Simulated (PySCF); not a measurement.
Highest orbital energy against ionisation energy along the noble gases

Calculated with PySCF 2.14, no spin-orbit coupling. Each cell gives −ε(HOMO) / ΔSCF in eV; NIST values include spin-orbit coupling, (s) semi-empirical, (t) theoretical.

```
                              species              UHF              LDA              PBE             PBE0           r2SCAN  NIST (lowest levels)
  Ne (aug-cc-pCVTZ-DK, spin-free X2C)  23.146 / 19.670  13.561 / 22.197  13.344 / 21.664  15.996 / 21.455  13.991 / 21.496                21.565
  Ar (aug-cc-pCVTZ-DK, spin-free X2C)  16.073 / 14.539  10.396 / 15.980  10.274 / 15.695  11.968 / 15.703  10.721 / 15.751                15.760
Xe (aug-cc-pwCVTZ-DK3, spin-free X2C)  12.425 / 11.449   8.392 / 12.625   8.237 / 12.329   9.525 / 12.390   8.592 / 12.414                12.130
Rn (aug-cc-pwCVTZ-DK3, spin-free X2C)  11.639 / 10.747   7.921 / 11.921   7.742 / 11.606   8.947 / 11.661   8.074 / 11.656                10.748
```

How far is −ε(HOMO) from ΔSCF on average for each method, and why?

UHF 1.72 eV; LDA -5.61 eV; PBE -5.42 eV; PBE0 -3.69 eV; r2SCAN -4.99 eV. Hartree-Fock orbital energies lack relaxation and so exceed the ΔSCF value; semilocal functionals have convex E(N) from self-interaction, so their HOMO lies far too high; exact exchange moves hybrids part of the way back.
